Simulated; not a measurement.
# Rock-salt MgSe

Computed with PBEsol-D3(BJ) (plane waves, PAW).

Settings: plane-wave cutoff 520 eV, 10×10×10 k mesh, Fermi–Dirac smearing 0.01 eV, scalar-relativistic PAW data made under PBE.

Cell (relaxed at this level):

MgSe is modelled in the cubic space group Fm-3m (No. 225), the rock salt structure, Pearson symbol cF8. Cell: a = b = c = 5.375 Å, α = β = γ = 90.00°. Mg on 4a is coordinated by 6 Se at 2.688 Å (octahedral). Se on 4b sees 6 Mg at 2.688 Å (octahedral). (Neighbours: up to the widest gap in distance over summed covalent radii, below 1.35, at either atom; cation-cation and far metal-metal contacts left out.)
(The calculation used a cell of 2 atoms; values per cell refer to that cell.)

```yaml
bulk modulus B0: 70.4 GPa
band_gap: 1.84 eV (indirect)
smallest_direct_gap_on_the_k_points_sampled: 2.78 eV
width_of_the_whole_s_p_valence_band: 13.21 eV
pressure derivative B′ of the bulk modulus: 4.1
```

Spin–orbit coupling is not included.

Static lattice: no zero-point or thermal effects.
